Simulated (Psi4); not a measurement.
# BH2O (SMILES [BH]O): a chain of runs

Wanted: a structure relaxation (UB97-3c/def2-mTZVP), then the harmonic vibrations, then the energy (UMP2/cc-pVTZ) of BH2O. 

The calculation is run with Psi4 1.11.

**1. The structure to begin with**

The species is BH2O (4 atoms), meant as a doublet with charge 0. SMILES: `[BH]O`. The shape is that of a PBE0-D4/def2-TZVP optimisation. The run starts from this shape.

Bond lengths: B1–O2 1.333 Å, B1–H3 1.201 Å, O2–H4 0.961 Å. Angles: B1–O2–H4 114.6°, O2–B1–H3 121.0°.

**2. A geometry optimisation at UB97-3c/def2-mTZVP (density fitting) (run 1)**

job.py

```python
import psi4

psi4.set_memory(1600000000)
psi4.set_num_threads(1)
psi4.set_output_file('bh2o.out', False)

mol = psi4.geometry("""
0 2
B     -0.006100    -0.485500     0.388300
O      0.119700     0.544500    -0.448600
H     -1.064200    -1.032400     0.540300
H      1.006100     0.913200    -0.500300
units angstrom
""")

options = {'reference': 'uks', 'geom_maxiter': 60}
psi4.set_options(options)

energy_value, wavefunction = psi4.optimize("b97-3c", return_wfn=True)
print(f'total energy {energy_value:.8f} hartree = {energy_value * 27.211386:.5f} eV')
print(mol.to_string(dtype='xyz', units='Angstrom'))
```

The run is started by

```console
$ python job.py
```

bh2o.out:

```text
[...]
  Running in c1 symmetry.
[...]
  Nuclear repulsion =   25.941696431051930
[...]
  Multiplicity = 2
[...]
  Nalpha       = 8
  Nbeta        = 7
[...]
    Number of basis functions: 49
[...]
   @DF-UKS iter   1:  -100.97885556914021   -2.57011e-01   1.52603e-02 DIIS/ADIIS
[...]
   @DF-UKS iter   7:  -101.18778055523536   -1.35003e-12   4.77291e-09 DIIS
[...]
   @S^2 Observed:                7.529614394E-01
[...]
  @DF-UKS Final Energy:  -101.18778055523536
   => Energetics <=
    Nuclear Repulsion Energy =             25.8470532278325429
    One-Electron Energy =                -188.5493208699235481
    Two-Electron Energy =                  74.8024077398033569
    DFT Exchange-Correlation Energy =     -13.2775769724847912
    Empirical Dispersion Energy =          -0.0103436804629119
    VV10 Nonlocal Energy =                  0.0000000000000000
    Total Energy =                       -101.1877805552353635
[...]
 Multipole Moments:
 ------------------------------------------------------------------------------------
     Multipole            Electronic (a.u.)      Nuclear  (a.u.)        Total (a.u.)
 ------------------------------------------------------------------------------------
 L = 1.  Multiply by 2.5417464519 to convert [e a0] to [Debye]
 Dipole X            :          0.5114240           -0.1119141            0.3995100
 Dipole Y            :          0.0927465            0.2652613            0.3580079
 Dipole Z            :          0.0720964           -0.2581199           -0.1860235
 Magnitude           :                                                    0.5677874
[...]
  -Total Gradient:
     Atom            X                  Y                   Z
    ------   -----------------  -----------------  -----------------
       1       -0.000019741678     0.000085839449    -0.000077693097
       2        0.000001318377    -0.000096567695     0.000083290072
       3        0.000011774313     0.000035667354    -0.000027672505
       4       -0.000024481262     0.000056671578    -0.000056347450
[...]
    Final optimized geometry and variables:
    Molecular point group: c1
    Full point group: C1
    Geometry (in Angstrom), charge = 0, multiplicity = 2:
    B           -0.065272462513    -0.600692905806     0.490464732651
    O            0.056651076782     0.434271269755    -0.351789239516
    H           -1.129272607225    -1.138294092366     0.632950680577
    H            0.943203935745     0.807958723419    -0.407551595604
[...]
```

Standard output:

```text
Optimizer: Optimization complete!
total energy -101.18778056 hartree = -2753.45976 eV
4
0 2 BH2O
B                    -0.065272462513    -0.600692905806     0.490464732651
O                     0.056651076782     0.434271269755    -0.351789239516
H                    -1.129272607225    -1.138294092366     0.632950680577
H                     0.943203935745     0.807958723419    -0.407551595604
```

It took 8.4 s on 1 thread of Intel Xeon 6975P-C (Granite Rapids), shared host; peak memory 0.35 GiB.

Steps, from the record of the run:

```
step  energy from the first frame kept (eV)  largest force (eV/Å)
   0                                 0.0000                0.3396
   1                                -0.0014                0.0830
   2                                -0.0015                0.0066
```

After the run. Bond lengths: B1–O2 1.340 Å, B1–H3 1.201 Å, O2–H4 0.964 Å. Angles: B1–O2–H4 114.8°, O2–B1–H3 120.1°.

**3. The harmonic vibrations at UB97-3c/def2-mTZVP (density fitting) (run 2)**

run.py

```python
import psi4

psi4.set_memory('1600 MB')
psi4.set_num_threads(1)
psi4.set_output_file('psi4.out', False)

mol = psi4.geometry("""
0 2
B     -0.003629    -0.488905     0.391908
O      0.118294     0.546060    -0.450346
H     -1.067629    -1.026506     0.534394
H      1.004847     0.919747    -0.506108
units angstrom
symmetry c1
""")

psi4.set_options(dict(reference='uks', t=298.15, rotational_symmetry_number=1))

energy_value, wavefunction = psi4.frequency("b97-3c", molecule=mol, return_wfn=True)
print(f'b97-3c energy: {energy_value:.10f} Eh')
print('wavenumbers / cm^-1:', wavefunction.frequencies().np.round(1))
for k in ('ZPVE', 'ENTHALPY', 'GIBBS FREE ENERGY'):
    print(f'{k}: {psi4.variable(k):.8f} Eh')
for k, v in sorted(psi4.core.scalar_variables().items()):
    print(f'{k:45s} {v:18.10f}')
```

The run is started by

```console
$ python run.py
```

psi4.out:

```text
[...]
  Running in c1 symmetry.
[...]
  Nuclear repulsion =   25.847046749117617
[...]
  Multiplicity = 2
[...]
  Nalpha       = 8
  Nbeta        = 7
[...]
    Number of basis functions: 49
[...]
   @DF-UKS iter   1:  -100.97970453033757   -2.63209e-01   1.52249e-02 ADIIS/DIIS
[...]
   @DF-UKS iter  12:  -101.18778021012480   -3.26850e-12   8.26427e-09 DIIS
[...]
   @S^2 Observed:                7.529614970E-01
[...]
  @DF-UKS Final Energy:  -101.18778021012480
   => Energetics <=
    Nuclear Repulsion Energy =             25.8447404491572534
    One-Electron Energy =                -188.5449384754338098
    Two-Electron Energy =                  74.8001814496977033
    DFT Exchange-Correlation Energy =     -13.2774232051046539
    Empirical Dispersion Energy =          -0.0103404284412943
    VV10 Nonlocal Energy =                  0.0000000000000000
    Total Energy =                       -101.1877802101247994
[...]
  -Total Gradient:
     Atom            X                  Y                   Z
    ------   -----------------  -----------------  -----------------
       1       -0.000099039824     0.000111645450    -0.000116797157
       2        0.000042936000    -0.000134335852     0.000133420304
       3       -0.000050998438    -0.000065855661     0.000034636507
       4        0.000076111614     0.000170571426    -0.000129893432
[...]
  ==> Harmonic Vibrational Analysis <==
[...]
  Freq [cm^-1]                 746.3491            867.7997           1107.3054
[...]
  IR activ [km/mol]            59.5029             70.5021             114.8058
[...]
  Freq [cm^-1]                1317.2143           2508.4221           3759.3862
[...]
  IR activ [km/mol]            117.0957            106.2037            83.4864
[...]
  Total E_0, Enthalpy at 0 [K]                                                         -101.16430067 [Eh]
[...]
  Total H, Enthalpy at  298.15 [K]                                                     -101.16033289 [Eh]
[...]
  Total G, Gibbs energy at  298.15 [K]                                                 -101.18663092 [Eh]
[...]
```

On the terminal:

```text
b97-3c energy: -101.1877805555 Eh
wavenumbers / cm^-1: [ 746.3  867.8 1107.3 1317.2 2508.4 3759.4]
ZPVE: 0.02347988 Eh
ENTHALPY: -101.16033289 Eh
GIBBS FREE ENERGY: -101.18663092 Eh
B973C DISPERSION CORRECTION ENERGY                 -0.0028345107
CURRENT ENERGY                                   -101.1877805555
CURRENT REFERENCE ENERGY                         -101.1877805555
DD SOLVATION ENERGY                                 0.0000000000
DFT FUNCTIONAL TOTAL ENERGY                      -101.1774368802
DFT TOTAL ENERGY                                 -101.1877805555
DFT VV10 ENERGY                                     0.0000000000
DFT XC ENERGY                                     -13.2775767736
DISPERSION CORRECTION ENERGY                       -0.0028345107
ENTHALPY                                         -101.1603328943
ENTHALPY CORRECTION                                 0.0274476611
FINDIF NUMBER                                      19.0000000000
GIBBS FREE ENERGY                                -101.1866309226
GIBBS FREE ENERGY CORRECTION                        0.0011496328
GRID ELECTRONS ALPHA                                7.9999995599
GRID ELECTRONS BETA                                 6.9999995203
GRID ELECTRONS TOTAL                               14.9999990801
NUCLEAR REPULSION ENERGY                           25.8470467491
ONE-ELECTRON ENERGY                              -188.5493082164
PCM POLARIZATION ENERGY                             0.0000000000
PE ENERGY                                           0.0000000000
SCF ITERATION ENERGY                             -101.1877805555
SCF ITERATIONS                                     12.0000000000
SCF TOTAL ENERGY                                 -101.1877805555
THERMAL ENERGY                                   -101.1612770789
THERMAL ENERGY CORRECTION                           0.0265034766
TWO-ELECTRON ENERGY                                74.8024013608
ZERO K ENTHALPY                                  -101.1643006737
ZPVE                                                0.0234798818
```

It took 45 s on 1 thread of Intel Xeon 6975P-C (Granite Rapids), shared host; peak memory 0.35 GiB.

**4. The energy at UMP2/cc-pVTZ (density fitting, density fitting for correlation) (run 3)**

bh2o.inp

```
memory 1600 mb

molecule m {
  0 2
  B     -0.00685782    -0.92389655     0.74059879
  O      0.22354326     1.03190385    -0.85103060
  H     -2.01752641    -1.93981521     1.00985830
  H      1.89888563     1.73806993    -0.95640551
  units au
}

set {
  basis       cc-pVTZ
  reference   uhf
  freeze_core true
}

e = energy("mp2")
```

The run is started by

```console
$ psi4 bh2o.inp bh2o.out -n 1
```

bh2o.out:

```text
[...]
  Running in c1 symmetry.
[...]
  Nuclear repulsion =   25.847046739775305
[...]
  Multiplicity = 2
[...]
  Nalpha       = 8
  Nbeta        = 7
[...]
    Number of basis functions: 88
[...]
   @DF-UHF iter   1:  -100.66239320637084   -7.98006e-01   4.59654e-03 ADIIS/DIIS
[...]
   @DF-UHF iter  14:  -100.72921493261688   -1.84741e-12   4.32789e-09 DIIS
[...]
   @S^2 Observed:                7.537494158E-01
[...]
    Orbital Energies [Eh]
    ---------------------
    Alpha Occupied:
       1A    -20.594905     2A     -7.647156     3A     -1.390688
       4A     -0.784947     5A     -0.639010     6A     -0.582788
       7A     -0.553755     8A     -0.336761
    Alpha Virtual:
       9A      0.102597    10A      0.143921    11A      0.222710
      12A      0.256035    13A      0.262867    14A      0.320622
      15A      0.336307    16A      0.504258    17A      0.511598
      18A      0.541083    19A      0.575891    20A      0.631600
      21A      0.674303    22A      0.739145    23A      0.789064
      24A      0.831794    25A      0.922149    26A      0.933336
[...]
  @DF-UHF Final Energy:  -100.72921493261688
   => Energetics <=
    Nuclear Repulsion Energy =             25.8470467397753048
    One-Electron Energy =                -188.5406328145814427
    Two-Electron Energy =                  61.9643711421892647
    Total Energy =                       -100.7292149326168840
  UHF NO Occupations:
  HONO-2 :    6  A 1.9994567
  HONO-1 :    7  A 1.9988774
[...]
 Multipole Moments:
 ------------------------------------------------------------------------------------
     Multipole            Electronic (a.u.)      Nuclear  (a.u.)        Total (a.u.)
 ------------------------------------------------------------------------------------
 L = 1.  Multiply by 2.5417464519 to convert [e a0] to [Debye]
 Dipole X            :          0.5918052           -0.1119140            0.4798912
 Dipole Y            :         -0.0290735            0.2652614            0.2361879
 Dipole Z            :          0.1991592           -0.2581195           -0.0589603
 Magnitude           :                                                    0.5381047
[...]
```

Wall time 1.5 s (1 thread of Intel Xeon 6975P-C (Granite Rapids), shared host); peak memory 0.22 GiB.

**5. Summary of results**

| quantity | value |
| --- | --- |
| run 1, UB97-3c/def2-mTZVP: total energy at the end | -101.18778 Eh |
| run 1, UB97-3c/def2-mTZVP: dipole moment | 1.44 D |
| run 1, UB97-3c/def2-mTZVP: HOMO energy (highest over α and β) | -4.25 eV |
| run 1, UB97-3c/def2-mTZVP: LUMO energy (lowest over α and β) | -2.87 eV |
| run 1, UB97-3c/def2-mTZVP: ⟨S²⟩ | 0.753 |
| run 2, UB97-3c/def2-mTZVP: lowest harmonic wavenumber | 746 cm⁻¹ |
| run 2, UB97-3c/def2-mTZVP: highest harmonic wavenumber | 3759 cm⁻¹ |
| run 2, UB97-3c/def2-mTZVP: zero-point energy | 61.6 kJ/mol |
| run 2, UB97-3c/def2-mTZVP: ideal-gas entropy at 298.15 K (symmetry number 1 as used) | 55.3 cal/(mol K) |
| run 3, UMP2/cc-pVTZ: total energy | -101.05067 Eh |
| run 3, UMP2/cc-pVTZ: HOMO energy (Hartree–Fock orbitals) (highest over α and β) | -9.16 eV |
| run 3, UMP2/cc-pVTZ: LUMO energy (Hartree–Fock orbitals) (lowest over α and β) | 2.74 eV |
| run 3, UMP2/cc-pVTZ: correlation energy (2 core orbitals frozen) | -321.5 mEh |
| run 3, UMP2/cc-pVTZ: ⟨S²⟩ of the reference determinant | 0.754 |

What this shows: The optimisation (run 1, UB97-3c/def2-mTZVP) took 3 steps and changed the energy by -0.002 eV. All 6 modes (run 2, UB97-3c/def2-mTZVP) are real, so the shape is a minimum at this level.
